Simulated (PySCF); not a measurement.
Here is a job for PySCF.
```python
from pyscf import gto, scf, mp

mol = gto.Mole()
mol.atom = '''
    C     0.01838829    1.09261235    0.31793151
    C     0.04322136   -1.09887314    0.29296768
    C     0.86364242    0.01454600   -0.41782223
    C    -0.64697488   -0.00242694   -0.43053395
    H    -0.11541859    1.12684033    1.41520083
    H    -0.00676947    2.10157076   -0.11435886
    H    -0.08949244   -1.16110732    1.38913817
    H     0.04081885   -2.09803459   -0.16219775
    H    -1.49880154   -0.00441880   -1.10304047
'''
mol.basis = '6-31g'
mol.spin = 1
mol.verbose = 4
mol.build()

mf = scf.UHF(mol)
mf.kernel()

pt = mp.MP2(mf)
pt.kernel()
print('E(MP2) = %.10f' % pt.e_tot)
```

### Question
Estimate the SCF-reference HOMO energy that MP2/6-31G (PySCF) returns for this input.

### Answer
-9.76 eV

### Question
What SCF-reference Mulliken (on the basis functions themselves) charges in atom order does MP2/6-31G give?

### Answer
C1 -0.35, C2 -0.35, C3 0.05, C4 -0.24, H5 0.16, H6 0.17, H7 0.16, H8 0.17, H9 0.22

### Question
Predict the number of basis functions from MP2/6-31G.

### Answer
46

These values belong to the state on which the SCF converged, which isn't shown to be the lowest.
